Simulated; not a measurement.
A run for the program: R-CCSD(T)/aug-cc-pVDZ on CH2F2 (SMILES FCF) with ghost functions.

Input:
```yaml
crystal:
  periodic: [false, false, false]
  atoms:
    - {symbol: F, position_ang: [0.68802618, -0.70510848, 3.74615317]}
    - {symbol: C, position_ang: [0.29158166, 0.43971508, 3.12719194]}
    - {symbol: F, position_ang: [-0.96070809, 0.22613182, 2.60234160]}
    - {symbol: H, position_ang: [0.96935449, 0.65677777, 2.30309635]}
    - {symbol: H, position_ang: [0.21389083, 1.23390006, 3.87016953]}
basis:
  gaussian:
    orbitals: aug-cc-pVDZ
    ghost_atoms:
      - {symbol: O, position_ang: [0.24599637, 0.28892396, -0.05210332]}
      - {symbol: H, position_ang: [0.38210262, -0.47114322, -0.62652152]}
      - {symbol: H, position_ang: [-0.54111725, 0.08411645, 0.46665587]}
magnetization: {spin_polarized: false}
correlation: {method: ccsd_t, electrons: outside_noble_gas}
scf: {lower_state_search: off}
```

It printed:

```
WARN dft: RAYON_NUM_THREADS=1 ignored (pool sized by the plan → 1); use --threads N
Functional definition: HF
these checks for a lower state are left out or cut short: stability, starts, cluster_reference, orbital_swaps, neighbouring_geometries, increment
integrals: 0.24 GiB planned
1121 factors; integrals over basis functions are off by at most 6.1e-4 eV
mean field: 0.26 GiB planned
mean field evaluation 1: about -6472.9114 eV, gradient 2.8e1 eV
mean field evaluation 2: about -6472.9122 eV, gradient 2.8e1 eV
mean field evaluation 4: about -6474.4229 eV, gradient 2.4e0 eV
mean field evaluation 8: about -6474.4423 eV, gradient 8.1e-5 eV
mean field -6474.44232419 eV, -237.9313668794 hartree, gradient 8.4e-7 eV, S^2 0.000000; 0 other end points of the search recorded, 0 dependent functions left out
3 core orbitals not correlated
reference -6474.44232419 eV, -237.9313668794 hartree; 10, 10 occupied and 115, 115 virtual orbitals, 1121 factors
second order -15.07523599 eV of doubles, -0.00000000 eV of singles
coupled cluster: 0.83 GiB planned
cycle   1  -15.09556987 eV  change   -2.0e-2 eV  update   9.0e-2
cycle   2  -15.43986266 eV  change   -3.4e-1 eV  update   2.4e-2
cycle   3  -15.52592328 eV  change   -8.6e-2 eV  update   1.2e-2
cycle   4  -15.52043666 eV  change    5.5e-3 eV  update   2.3e-3
cycle   5  -15.51883864 eV  change    1.6e-3 eV  update   1.1e-3
cycle   6  -15.51950369 eV  change   -6.7e-4 eV  update   3.5e-4
cycle   7  -15.51947901 eV  change    2.5e-5 eV  update   1.2e-4
cycle   8  -15.51939619 eV  change    8.3e-5 eV  update   3.8e-5
cycle   9  -15.51939862 eV  change   -2.4e-6 eV  update   1.2e-5
perturbative correction -0.39794305 eV, -0.0146241374 hartree
Total energy: -6490.35966586 eV, -238.5163183965 hartree
Checks for a lower state left out: stability, starts, cluster_reference, orbital_swaps, neighbouring_geometries, increment
```

Self-consistency was reached.

Cost: around 8 core-seconds (rough).
